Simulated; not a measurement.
# Sn2 substitution

Start structure (CH2ClF2 (charge -1), closed shell), relaxed at PBE0-D4/def2-TZVPD:

F1  (-0.409, -1.526, 0.537)
C2  (-0.060, -0.446, -0.227)
F3  (-0.821, -0.504, -1.362)
Cl4  (0.538, 2.545, 1.252)
H5  (0.988, -0.560, -0.516)
H6  (-0.237, 0.491, 0.315)
(Å)

The step: [CH₂F₂ ([F][CH2][F]) + Cl]⁻ → [CH₂ClF ([F][CH2][Cl]) + F]⁻; bonds formed: C2–Cl4; bonds broken: F1–C2. Basis: def2-TZVPPD and def2-QZVPPD; cores frozen in the correlated methods. Extrapolation: Hartree–Fock as exp(−7.88 √X), correlation as X^−2.97. Energies below are by CCSD(T) at an estimated basis limit (MP2 extrapolated from triple and quadruple zeta, plus CCSD(T) − MP2 in triple zeta).

Question: What are the electronic barrier and the energy of the step, from the start structure to the end structure? (Judge from chemistry; the value comes from the calculation.)

Answer: By the calculation: Barrier 37.95 kcal/mol; step energy 29.76 kcal/mol (uphill); reverse barrier, their difference, 8.19 kcal/mol. Barrier and step energy count from the start structure, the reverse barrier from the end structure.

The saddle point: One imaginary mode of 357i cm⁻¹.
```json
{"pair": "C2–Cl4", "start (Å)": "3.39", "saddle (Å)": "2.09", "end (Å)": "1.81"}
{"pair": "F1–C2", "start (Å)": "1.37", "saddle (Å)": "2.09", "end (Å)": "2.65"}
```

Zero-point energy (harmonic, PBE0-D4): ZPE is 20.77 kcal/mol at the start and 19.43 kcal/mol at the saddle, so the barrier goes from 37.95 to 36.62 kcal/mol.

The T1 diagnostic stays at or below 0.018.

Labels in which every atom is bracketed show which atoms are joined, not bond orders.

For scale, one of the runs: CCSD(T)/def2-TZVPPD, 202 basis functions, launched by `dft run in.yaml --threads 4 --pin off --events-out ev --progress --plain --max-ram 9574MiB`. Time: 66 s of wall clock on 4 CPU threads of an Arm Neoverse V1; the host was shared. Peak host memory: 2.7 GiB.
